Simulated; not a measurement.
PBE exchange is replaced step by step with exact exchange (0 % is PBE, 25 % PBE0; no dispersion term), basis def2-TZVPD. System: C₄⁻. The state is a doublet with charge -1. Geometry: PBE-D4/def2-TZVPD, each spin state at its own.

Geometry of the doublet:

Cartesian coordinates in Å:
```
C -0.0817 0.5758 0.3314
C 0.2386 -1.6808 -0.9673
C -0.2386 1.6808 0.9673
C 0.0817 -0.5758 -0.3314
```

At PBE-D4/def2-TZVPD, PBE with 5 % exact exchange/def2-TZVPD, PBE with 10 % exact exchange/def2-TZVPD, PBE with 15 % exact exchange/def2-TZVPD and others the highest occupied level of the charge -1 quartet lies above zero (up to 2.01 eV). It is a level of α spin, whose loss leaves a triplet; that state wasn't run at this geometry and level. The electron is either unbound and held by the finite basis, or the level is raised by self-interaction error. At PBE-D4/def2-TZVPD the gap within one spin of the charge -1 quartet nearly closes, so an electron or hole may be smeared out by delocalisation error. The structure comes from a short search, and lower isomers may exist.

HOMO and LUMO are taken over both spins.

```json
{"exact exchange (%)": "0", "HOMO (eV)": "-0.71", "LUMO (eV)": "-0.46", "gap (eV)": "0.25", "⟨S²⟩": "0.755", "quartet − doublet (kJ/mol)": "274.2"}
{"exact exchange (%)": "5", "HOMO (eV)": "-0.90", "LUMO (eV)": "-0.25", "gap (eV)": "0.65", "⟨S²⟩": "0.757", "quartet − doublet (kJ/mol)": "273.1"}
{"exact exchange (%)": "15", "HOMO (eV)": "-1.29", "LUMO (eV)": "0.17", "gap (eV)": "1.45", "⟨S²⟩": "0.761", "quartet − doublet (kJ/mol)": "270.6"}
{"exact exchange (%)": "25", "HOMO (eV)": "-1.68", "LUMO (eV)": "0.58", "gap (eV)": "2.27", "⟨S²⟩": "0.766", "quartet − doublet (kJ/mol)": "267.8"}
{"exact exchange (%)": "35", "HOMO (eV)": "-2.08", "LUMO (eV)": "1.01", "gap (eV)": "3.09", "⟨S²⟩": "0.773", "quartet − doublet (kJ/mol)": "264.6"}
{"exact exchange (%)": "50", "HOMO (eV)": "-2.69", "LUMO (eV)": "1.64", "gap (eV)": "4.33", "⟨S²⟩": "0.784", "quartet − doublet (kJ/mol)": "259.4"}
```

(1) Fit a straight line to the column «quartet − doublet (kJ/mol)» against the share of exact exchange and predict its value at 10 %.

## Answers

(1) With x = exact exchange (%) and y = quartet − doublet (kJ/mol): mean x = 21.67, mean y = 268.3; Σ(x − x̄)(y − ȳ) = -526.3, Σ(x − x̄)² = 1783; slope b = -0.2952, intercept a = ȳ − b·x̄ = 274.7. The residuals of the fitted rows reach 0.5. At x = 10 the line gives 274.7 + (-0.2952 × 10) = 271.7; the run gave 271.9, 0.2 more than the line.

Time and hardware: 14 timed runs behind this (inputs of 4 atoms) took 3.4 to 7 s of wall time each (median 6 s), on 4 threads of Arm Neoverse V1. Launch command: `dft run in.yaml --threads 4 --pin off --events-out ev --progress --plain --max-ram 3916MiB`. The hosts were shared with other jobs. The program was a development build.
